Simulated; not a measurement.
Wurtzite AgI, treated with r²SCAN (PAW).

Numerical settings: plane-wave cutoff 560 eV, 12×12×6 k mesh (along the axes of the cell as run), Fermi–Dirac smearing 0.01 eV, no spin polarisation, scalar-relativistic PAW data made under PBE.

Energies at three volumes about the minimum:

| V (Å³/atom) | E − E_lowest (meV/atom) |
|---|---|
| 34.861 | 1.35 |
| 35.572 | 0.00 |
| 36.283 | 1.22 |

Task: Fit a parabola by hand: where is the minimum, and what is the bulk modulus?

Result: Slopes: (0.00 − 1.35)/(35.572 − 34.861) = -1.899 and (1.22 − 0.00)/(36.283 − 35.572) = 1.716 meV/Å³. Curvature E″ = 2 × (1.716 − (-1.899))/(36.283 − 34.861) = 5.084 meV/Å⁶. From the middle of the first interval, the slope vanishes at V0 = 35.2165 − (-1.899)/5.084 = 35.590 Å³/atom. B = V0 E″ = 35.590 × 5.084 meV/Å³ × 0.1602 GPa per meV/Å³ = 29.0 GPa. The full Birch–Murnaghan fit to all volumes gives V0 = 35.575 Å³/atom and B0 = 29.0 GPa.

Shape and atoms are relaxed at each volume.

Note: the bulk modulus comes from volumes at which shape and atoms were relaxed.
